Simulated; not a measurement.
Results of PBE (PAW) for rock-salt MgSe.

Settings: plane-wave cutoff 520 eV, 12×12×12 k mesh, perturbation theory, scalar-relativistic PAW data made under PBE.

Cell (relaxed at this level):

```yaml
crystal:
  lattice:
    - [0.00000, 2.75408, 2.75408]
    - [2.75408, 0.00000, 2.75408]
    - [2.75408, 2.75408, 0.00000]
  atoms:
    - { symbol: Mg, position: [0.00000, 0.00000, 0.00000] }
    - { symbol: Se, position: [0.50000, 0.50000, 0.50000] }
```

Problem. Give the computed TO(Γ) frequency and LO(Γ) frequency.

Solution. 
- TO(Γ) frequency = 172 cm⁻¹
- LO(Γ) frequency = 298 cm⁻¹

Computing time: around 2.9 core-minutes (rough).
